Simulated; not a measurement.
# Relaxing curium (dhcp)

Method: DFT, PBE, plane waves (420 eV) with PAW, scalar-relativistic.

k-point mesh 10×10×3, Fermi-Dirac smearing 0.05 eV, starting moments 7.00 ×2, -7.00 ×2 μB. The volume is held at 100.0 % of the element's usual volume; shape and atoms relax.

Starting structure:

```xyz
4
Lattice="3.4877 0.0000 0.0000 -1.7439 3.0205 0.0000 0.0000 0.0000 11.3910" Properties=species:S:1:pos:R:3 pbc="T T T"
Cm    0.0000    0.0000    0.0000
Cm    0.0000    0.0000    5.6955
Cm    0.0000    2.0137    2.8477
Cm    1.7439    1.0068    8.5432
```

**Question.** What cell and pressure does it end with?

**Answer.** P6_3/mmc (spin ignored) with a = 3.525 Å, c = 11.151 Å (c/a = 3.163), at 0.5 GPa.

**Question.** How much energy does the relaxation gain?

**Answer.** 4.9 meV per atom.

Path of the relaxation (the plane waves are chosen anew near the end, which can shift the energy a little):

```tsv
step	E − E(final) (meV/atom)	V (Å³/atom)	P (GPa)	max force (eV/Å)
0	4.90	30.000	0.61	0.000
1	0.00	30.000	0.51	0.000
2	0.00	30.000	0.51	0.000
```

**Question.** Which magnetic state does it end in?

**Answer.** ferrimagnetic, largest moment 6.95 μB in the atomic sphere; moments 6.95 ×2, -6.91 ×2 μB.

The f occupation was not exhaustively searched.

The PBE relaxation behind this (4 atoms in its input) took 17 s of wall time on 4 threads (processor not recorded). The program was a development build.
